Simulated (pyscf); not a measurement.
Four-centre exchange: `[CH3][N]([CH3])[SiH2][N]([CH3])[CH3]` + `[OH2]` → `[CH3][NH][CH3]` + `[CH3][N]([CH3])[SiH2][OH]`

Gas phase, singlet surface, charge 0. Bonds broken: N2–Si4, O22–H23. Bonds formed: N2–H23, Si4–O22. Optimised with ωB97X-D3(BJ)/def2-SVP in PySCF.

Transition state (Å):

```xyz
24

C     -0.4220     0.2719     2.4199
N     -0.8169     1.1013     1.2855
C      0.1313     2.1803     1.0144
Si    -1.3506     0.1194    -0.2477
N      0.0988    -0.8164    -0.6575
C      0.3782    -2.1253    -0.1209
C      1.1641    -0.2894    -1.4754
H     -0.2984     0.8877     3.3268
H      0.5280    -0.2511     2.2155
H     -1.1969    -0.4848     2.6154
H      0.2615     2.8128     1.9087
H     -0.2495     2.8080     0.1955
H      1.1172     1.7792     0.7217
H     -2.1857    -1.0551     0.1516
H     -1.3509     1.0145    -1.4341
H     -0.4962    -2.5090     0.4289
H      1.2412    -2.1330     0.5791
H      0.6133    -2.8547    -0.9228
H      2.0993    -0.1050    -0.9042
H      1.4270    -0.9825    -2.3004
H      0.8607     0.6667    -1.9315
O     -2.9524     1.2492     0.3727
H     -2.0121     1.4160     1.1909
H     -3.6871     0.7316     0.7227
```

One imaginary mode, 1096i cm⁻¹; descent along it reached the two sides named, in the forms told below.

```tsv
bond	change	reactant side (Å)	saddle	product side
N2–Si4	breaks	1.762	1.897	2.8
O22–H23	breaks	0.975	1.258	2.491
N2–H23	forms	1.969	1.240	1.017
Si4–O22	forms	3.2	2.056	1.689
```

Electronic energies relative to the separated reactants (kcal/mol):

| level | barrier | reaction energy | reverse barrier |
|---|---|---|---|
| ωB97X-D3(BJ)/def2-TZVP | 14.4 | -9.3 | 23.7 |
| PBE/def2-TZVP | 11.7 | -11.9 | 23.5 |
| r²SCAN/def2-TZVP | 12.3 | -11.8 | 24.0 |
| B3LYP-D3(BJ)/def2-TZVP | 14.8 | -10.3 | 25.1 |
| PBE0-D3(BJ)/def2-TZVP | 12.4 | -9.6 | 22.1 |
| M06-2X/def2-TZVP | 14.0 | -10.7 | 24.7 |
| ωB97M-D3(BJ)/def2-TZVP | 14.1 | -10.5 | 24.6 |
| HF/def2-TZVP | 35.2 | -15.8 | 50.9 |

With ωB97M-D3(BJ)/def2-TZVP energies and thermal terms (ideal gas, 1 atm, RRHO with modes under 100 cm⁻¹ raised to 100, one conformer, R ln 2 for chiral ones without a mode under 150 cm⁻¹), in kcal/mol:

| T (K) | ΔH‡ | ΔG‡ | ΔH | ΔG |
|---|---|---|---|---|
| 298 | 13.1 | 24.7 | -9.8 | -11.9 |
| 600 | 13.2 | 36.4 | -10.3 | -13.7 |
| 900 | 13.8 | 47.9 | -10.5 | -15.3 |
| 1200 | 14.5 | 59.1 | -10.6 | -16.8 |

On the reactant side the descent ends in a complex, 5.4 kcal/mol under the separated species and 19.8 kcal/mol under the saddle at ωB97X-D3(BJ)/def2-TZVP. On the product side the descent ends in a complex (not fully relaxed), 4.0 kcal/mol under the separated species and 27.8 kcal/mol under the saddle at ωB97X-D3(BJ)/def2-TZVP. H₃C–N(CH₃)–SiH₂–N(CH₃)–CH₃ lies 37.0 kcal/mol over its isomer H₃C–N(CH₃)–Si(CH₃)(CH₃)–NH₂ (electronic energy, ωB97M-D3(BJ)/def2-TZVP). H₃C–NH–CH₃ lies 7.8 kcal/mol over its isomer H₃C–CH₂–NH₂ (electronic energy, ωB97M-D3(BJ)/def2-TZVP). This is the saddle that the search found; another between the same sides may lie lower.
